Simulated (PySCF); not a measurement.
# Predicted spectroscopic data

PySCF 2.14.0 with density-fitted response routines calculation with coordinates at the GFN2-xTB level, J: B3LYP/pcJ-1 (spin–dipole term left out of most H,H and C,H couplings) and PBE0/pcSseg-1 with gauge-including orbitals; non-relativistic Hamiltonian, isolated molecule, averaged over atoms made equivalent by symmetry, fast rotation or ring inversion, single conformer.

Scale: 1H (31.72 ppm) and 13C (186.93 ppm) vs TMS (reference shieldings calculated alike). Multiplet labels drop J under 1 Hz and among equivalent protons, and merge close values. Unscaled 3J(H,H) run several per cent high. Splittings of carbon signals by F and P are missing where no couplings were computed. Where no couplings were computed, multiplicities follow the n + 1 count of equivalent neighbours, and m marks all less simple cases (inequivalent or close neighbours, rings, F or P nearby). Shifts are as computed. Against solution values, carbons near 30 ppm lie about +3 ppm off and those near 130 ppm about +5 ppm. Of 1211 compounds with measured shifts, 218 miss one by over three times the rms of a fit or turn the order of signals round; such compounds aren't used in these exercises. OH and NH positions are gas-phase values without hydrogen bonding to other molecules.

**1.** `CNC`, C2H7N. 1H NMR (600 MHz, computed): δ 2.50 (s, 6H), -0.36 (br s, 1H). 13C{1H} NMR (computed): δ 41.8.

**2.** `N#CC(C)=O`, C3H3NO. 1H NMR (600 MHz, computed): δ 2.57 (s, 3H). 13C{1H} NMR (computed): δ 181.9 (C), 117.4 (C), 37.5 (CH3).

**3.** `C[C@@H](C(F)=C(F)F)/C(F)=C\F`, C6H5F5. 1H NMR (600 MHz, computed): δ 7.60 (m, 1H), 3.56 (m, 1H), 1.68 (d, 3H). 13C{1H} NMR (computed): δ 166.9, 160.4, 152.8, 141.0, 42.1, 17.1.

Wall times: PBE0/pcSseg-1 NMR shielding (3 runs, 8 to 16 atoms), 4.6 to 36 s each; B3LYP/pcJ-1 indirect spin-spin coupling (2 runs, 8 to 10 atoms), 8 to 16 s each. They ran on one thread of Arm Neoverse V1 (where recorded). The times give a sense of scale, and aren't a controlled comparison. Some hosts were shared, so the times are rough.
